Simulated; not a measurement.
The input, for the program:

```yaml
crystal:
  periodic: [false, false, false]
  atoms:
    - {symbol: Si, position_ang: [0.066982, -0.102501, 0.609703]}
    - {symbol: F, position_ang: [-0.097892, 0.090048, -0.974186]}
    - {symbol: H, position_ang: [-0.021271, 1.158827, 1.373252]}
basis:
  gaussian: {orbitals: cc-pVDZ}
magnetization: {spin_polarized: false, initial_magnetization: 2}
hamiltonian: {xc: hf, pseudopotentials: {relativity: none}}
output: {forces: true, orbitals: {seedname: orbitals}}
```

```sh
$ dft run in.yaml --threads 1 --pin off --events-out ev --progress --plain --max-ram 2393MiB
```

**Question.** Roughly how long does this take on 1 thread of Arm Neoverse V2, shared host, and how much host memory?

**Answer.** 0.21 s wall and 0.15 GiB.

```
356 factors; integrals over basis functions are off by at most 1.3e-3 eV
mean field evaluation 1: about -10581.1240 eV, gradient 2.3e1 eV
mean field evaluation 2: about -10581.1574 eV, gradient 2.3e1 eV
mean field evaluation 4: about -10582.7030 eV, gradient 1.9e0 eV
mean field evaluation 8: about -10582.7695 eV, gradient 1.3e-1 eV
mean field evaluation 16: about -10582.7698 eV, gradient 2.9e-5 eV
mean field -10582.76977550 eV, -388.9096159907 hartree, gradient 2.9e-5 eV, S^2 2.000000; 0 other end points of the search recorded, 0 dependent functions left out
the calculation of the forces begins
reference -10582.76977550 eV, -388.9096159907 hartree; 13, 11 occupied and 24, 26 virtual orbitals, 356 factors
Total energy: -10582.76977550 eV, -388.9096159907 hartree
Atom 0 at     0.066982    -0.102501     0.609703 Å, force     0.141280    -0.147322     1.381815 eV/Å
Atom 1 at    -0.097892     0.090048    -0.974186 Å, force    -0.144139     0.145474    -1.416495 eV/Å
Atom 2 at    -0.021271     1.158827     1.373252 Å, force     0.002859     0.001848     0.034680 eV/Å
Dipole moment:     0.043976    -0.095764     0.360683 e Å
```

Forces (eV/Å):
```
Si   0.141 -0.147  1.382
F   -0.144  0.145 -1.416
H    0.003  0.002  0.035
```
